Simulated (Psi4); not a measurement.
# C2H5O− (ethanolate) at PBE/def2-SVPD

Aim: the vertical ionisation energy of C2H5O− (ethanolate) at PBE/def2-SVPD, from 2 runs. 

Program for the calculation: Psi4 1.11.

### Step 1. The system as given

The species is C2H5O− (8 atoms), meant as a singlet with charge -1. As SMILES, `CC[O-]`. Geometry: relaxed at PBE0-D4/def2-TZVPD.

Bond lengths: C1–C2 1.548 Å, C2–O3 1.325 Å, C1–H4 1.103 Å, C1–H5 1.097 Å, C1–H6 1.097 Å, C2–H7 1.138 Å, C2–H8 1.138 Å. Some angles: C1–C2–O3 114.4°, C1–C2–H7 104.5°, C1–C2–H8 104.5°, O3–C2–H7 114.8°, O3–C2–H8 114.8°, C2–C1–H4 112.2°, C2–C1–H5 109.5°, C2–C1–H6 109.5°, H7–C2–H8 102.5°, H4–C1–H5 108.9°.

### Step 2. Energy and forces at PBE/def2-SVPD

c2h5o.xyz

```xyz
8
C2H5O
C     -0.440680     0.576090    -0.258010
C      0.455590    -0.573780     0.261950
O      1.696460    -0.210870     0.553250
H     -1.463760     0.234370    -0.488810
H      0.003400     1.006710    -1.163790
H     -0.492690     1.370710     0.496300
H      0.369470    -1.383990    -0.532330
H     -0.127780    -1.019260     1.131420
```

c2h5o.py

```python
import psi4

psi4.set_memory('1600 MB')
psi4.set_num_threads(1)
psi4.core.set_output_file('output.dat', False)

with open('c2h5o.xyz') as f:
    atoms = ''.join(f.readlines()[2:])
m = psi4.geometry('-1 1\n' + atoms + 'symmetry c1')

options = {'basis': 'def2-SVPD', 'puream': True, 'e_convergence': 1e-09, 'd_convergence': 1e-08, 'scf_type': 'pk', 'dft_radial_points': 99, 'dft_spherical_points': 590}
psi4.set_options(options)

e_tot, wfn = psi4.gradient("pbe", molecule=m, return_wfn=True)
print('gradient / Eh bohr^-1')
print(e_tot.np.round(6))
print(f'energy = {wfn.energy():.10f} Eh')
```

Started as:

```
$ python c2h5o.py
```

output.dat:

```text
[...]
  Running in c1 symmetry.
[...]
  Nuclear repulsion =   74.411617335371673
[...]
  Multiplicity = 1
[...]
  Nalpha       = 13
  Nbeta        = 13
[...]
    Number of basis functions: 103
[...]
   @RKS iter   1:  -153.49729894947842    1.00697e-01   1.05819e-02 DIIS/ADIIS
[...]
   @RKS iter  12:  -154.13571824528896   -4.94538e-12   3.87877e-09 DIIS
[...]
    Orbital Energies [Eh]
    ---------------------
    Doubly Occupied:
       1A    -18.448827     2A     -9.715785     3A     -9.695290
       4A     -0.613734     5A     -0.445940     6A     -0.303256
       7A     -0.196267     8A     -0.178536     9A     -0.129070
      10A     -0.109047    11A     -0.084100    12A      0.059116
      13A      0.063649
[...]
  @RKS Final Energy:  -154.13571824528896
   => Energetics <=
    Nuclear Repulsion Energy =             74.4116173353716732
    One-Electron Energy =                -362.3192768576554386
    Two-Electron Energy =                 155.0190975997760461
    DFT Exchange-Correlation Energy =     -21.2471563227812084
    Empirical Dispersion Energy =           0.0000000000000000
    VV10 Nonlocal Energy =                  0.0000000000000000
    Total Energy =                       -154.1357182452889560
[...]
 Multipole Moments:
 ------------------------------------------------------------------------------------
     Multipole            Electronic (a.u.)      Nuclear  (a.u.)        Total (a.u.)
 ------------------------------------------------------------------------------------
 L = 1.  Multiply by 2.5417464519 to convert [e a0] to [Debye]
 Dipole X            :          3.1079253           -4.2623356           -1.1544104
 Dipole Y            :         -0.3135589            0.5211216            0.2075626
 Dipole Z            :          0.9975966           -1.3881322           -0.3905355
 Magnitude           :                                                    1.2362296
[...]
  -Total Gradient:
     Atom            X                  Y                   Z
    ------   -----------------  -----------------  -----------------
       1       -0.000593064444     0.002645740967    -0.000765705225
       2        0.000724153237    -0.002853271446     0.000840508005
       3       -0.012433760173    -0.002995063554    -0.003059554328
       4        0.008945533178     0.002967612520     0.002023048038
       5       -0.003778591407    -0.003692397557     0.007718829598
       6        0.000444948042    -0.006784795549    -0.006410225719
       7        0.001379757413     0.006805156294     0.006413127252
       8        0.005316085187     0.003914895095    -0.006760241821
[...]
```

Standard output:

```text
gradient / Eh bohr^-1
[[-0.000593  0.002646 -0.000766]
 [ 0.000724 -0.002853  0.000841]
 [-0.012434 -0.002995 -0.00306 ]
 [ 0.008946  0.002968  0.002023]
 [-0.003779 -0.003692  0.007719]
 [ 0.000445 -0.006785 -0.00641 ]
 [ 0.00138   0.006805  0.006413]
 [ 0.005316  0.003915 -0.00676 ]]
energy = -154.1357182453 Eh
```

Run time: 21 s. Hardware: 1 thread of Intel Xeon 6975P-C (Granite Rapids), shared host; peak memory 0.7 GiB.

### Step 3. Doublet neutral C2H5O, same level

c2h5o.inp

```
memory 1.6 GB

molecule m {
  0 2
  C     -0.440680     0.576090    -0.258010
  C      0.455590    -0.573780     0.261950
  O      1.696460    -0.210870     0.553250
  H     -1.463760     0.234370    -0.488810
  H      0.003400     1.006710    -1.163790
  H     -0.492690     1.370710     0.496300
  H      0.369470    -1.383990    -0.532330
  H     -0.127780    -1.019260     1.131420
  symmetry c1
  no_reorient
  no_com
}

set basis def2-SVPD
set reference uks
set puream true
set e_convergence 1e-09
set d_convergence 1e-08
set scf_type pk
set dft_radial_points 99
set dft_spherical_points 590
set maxiter 100

gradient('pbe')
```

Started as:

```
$ psi4 -n 1 c2h5o.inp c2h5o.out
```

c2h5o.out (excerpt; [...] marks lines left out):

```text
[...]
  Running in c1 symmetry.
[...]
  Nuclear repulsion =   74.411617335371673
[...]
  Multiplicity = 2
[...]
  Nalpha       = 13
  Nbeta        = 12
[...]
    Number of basis functions: 103
[...]
   @UKS iter   1:  -153.73779830675755   -1.39803e-01   7.64239e-03 ADIIS/DIIS
[...]
   @UKS iter  13:  -154.06885612550141   -2.35900e-12   6.85448e-09 DIIS
[...]
   @S^2 Observed:                7.529530616E-01
[...]
  @UKS Final Energy:  -154.06885612550141
   => Energetics <=
    Nuclear Repulsion Energy =             74.4116173353716732
    One-Electron Energy =                -355.8153084287888532
    Two-Electron Energy =                 148.3176438257673055
    DFT Exchange-Correlation Energy =     -20.9828088578515235
    Empirical Dispersion Energy =           0.0000000000000000
    VV10 Nonlocal Energy =                  0.0000000000000000
    Total Energy =                       -154.0688561255014122
[...]
 Multipole Moments:
 ------------------------------------------------------------------------------------
     Multipole            Electronic (a.u.)      Nuclear  (a.u.)        Total (a.u.)
 ------------------------------------------------------------------------------------
 L = 1.  Multiply by 2.5417464519 to convert [e a0] to [Debye]
 Dipole X            :        -23.4023223           22.5818115           -0.8205108
 Dipole Y            :          2.5143235           -2.7676173           -0.2532938
 Dipole Z            :         -7.5453425            7.3556267           -0.1897158
 Magnitude           :                                                    0.8794247
[...]
  -Total Gradient:
     Atom            X                  Y                   Z
    ------   -----------------  -----------------  -----------------
       1       -0.003542284282     0.002956850696    -0.001714542247
       2        0.036458351383    -0.019577225456     0.015183590304
       3       -0.011934095991     0.010630177184    -0.005896138179
       4        0.002634039159     0.001676494524     0.000419987851
       5       -0.001517274812    -0.002622606797     0.005939960395
       6        0.001539313225    -0.004858683428    -0.004285152826
       7       -0.010603419933     0.005012921252    -0.008881169488
       8       -0.013028981008     0.006790447822    -0.000766684038
[...]
```

Run time: 38 s. Hardware: 1 thread of Intel Xeon 6975P-C (Granite Rapids), shared host; peak memory 0.71 GiB.

### Step 4. Summary of results

Level: PBE/def2-SVPD.

| quantity | value |
| --- | --- |
| singlet C2H5O−: total energy | -154.13572 Eh |
| singlet C2H5O−: HOMO energy | 1.73 eV |
| singlet C2H5O−: LUMO energy | 4.45 eV |
| singlet C2H5O−: HOMO–LUMO gap (to an unbound level, set by the basis) | 2.72 eV |
| singlet C2H5O−: largest force on an atom | 0.676 eV/Å |
| doublet neutral C2H5O: total energy | -154.06886 Eh |
| doublet neutral C2H5O: dipole moment | 2.24 D |
| doublet neutral C2H5O: HOMO energy (highest over α and β) | -5.95 eV |
| doublet neutral C2H5O: LUMO energy (lowest over α and β) | -5.53 eV |
| doublet neutral C2H5O: ⟨S²⟩ | 0.753 |
| doublet neutral C2H5O: largest force on an atom | 2.267 eV/Å |
| vertical detachment energy (to the doublet neutral) | 1.819 eV |

What this shows: Removing an electron at fixed nuclei costs 1.82 eV (176 kJ/mol). The largest force (singlet C2H5O−) is 0.68 eV/Å: the shape isn't a stationary point for this species at this level. −ε(HOMO) before ionisation, -1.73 eV, is 3.55 eV below this ionisation energy. The HOMO (singlet C2H5O−) lies at positive energy, 1.73 eV, as semi-local functionals often give for anions; only total energies tell whether the electron is bound.
